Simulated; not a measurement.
C3H10N, charge +1, triplet, at a GFN2-xTB geometry of the parent state (a higher spin typed on purpose: for a closed-shell molecule this is an excited state); PBE0/3-21G run with an electronic-structure code.

The program was given this input:
Input:
```yaml
crystal:
  periodic: [false, false, false]
  atoms:
    - {symbol: N, position_ang: [-0.00145735, -0.00078979, 0.34907080]}
    - {symbol: C, position_ang: [-0.00683148, 1.40360564, -0.09889597]}
    - {symbol: C, position_ang: [1.21940542, -0.69518278, -0.09852509]}
    - {symbol: C, position_ang: [-1.21129590, -0.70773025, -0.10870151]}
    - {symbol: H, position_ang: [-0.00247043, 1.44135056, -1.18709760]}
    - {symbol: H, position_ang: [0.87339726, 1.92496286, 0.27271406]}
    - {symbol: H, position_ang: [-0.89547623, 1.91583180, 0.26530846]}
    - {symbol: H, position_ang: [1.25459564, -0.71020410, -1.18671739]}
    - {symbol: H, position_ang: [1.22922597, -1.72074149, 0.26595109]}
    - {symbol: H, position_ang: [2.10574056, -0.18427709, 0.27308679]}
    - {symbol: H, position_ang: [-1.23721663, -0.72306702, -1.19714967]}
    - {symbol: H, position_ang: [-2.10593863, -0.20601809, 0.25545409]}
    - {symbol: H, position_ang: [-1.21357974, -1.73335144, 0.25572399]}
    - {symbol: H, position_ang: [-0.00574458, -0.00311317, 1.37596602]}
basis:
  gaussian:
    orbitals: 3-21G.json
hamiltonian:
  xc: pbe0
total_charge: 1
magnetization: {spin_polarized: true, initial_magnetization: 2}
```
The basis file holds 3-21G in the JSON format of the Basis Set Exchange.

Question: Write the output that the program gives for this input, abridged.

Answer: 
```
Functional definition: PBE0
714 factors; integrals over basis functions are off by at most 9.8e-4 eV
mean field evaluation 1: about -4706.5378 eV, gradient 4.2e1 eV
mean field evaluation 2: about -4705.5601 eV, gradient 4.5e1 eV
mean field evaluation 4: about -4715.0239 eV, gradient 3.6e0 eV
mean field evaluation 8: about -4715.2313 eV, gradient 2.3e-1 eV
mean field evaluation 16: about -4715.2332 eV, gradient 3.6e-4 eV
mean field evaluation 32: about -4714.9989 eV, gradient 5.5e-1 eV
mean field evaluation 64: about -4715.1531 eV, gradient 5.3e-1 eV
mean field -4715.23315437 eV, -173.2816223231 hartree, gradient 1.1e-5 eV, S^2 2.002179; 8 other end points of the search recorded, 0 dependent functions left out
reference -4715.23317498 eV, -173.2816230807 hartree; 18, 16 occupied and 38, 40 virtual orbitals, 714 factors
Total energy: -4715.23317498 eV, -173.2816230807 hartree
```
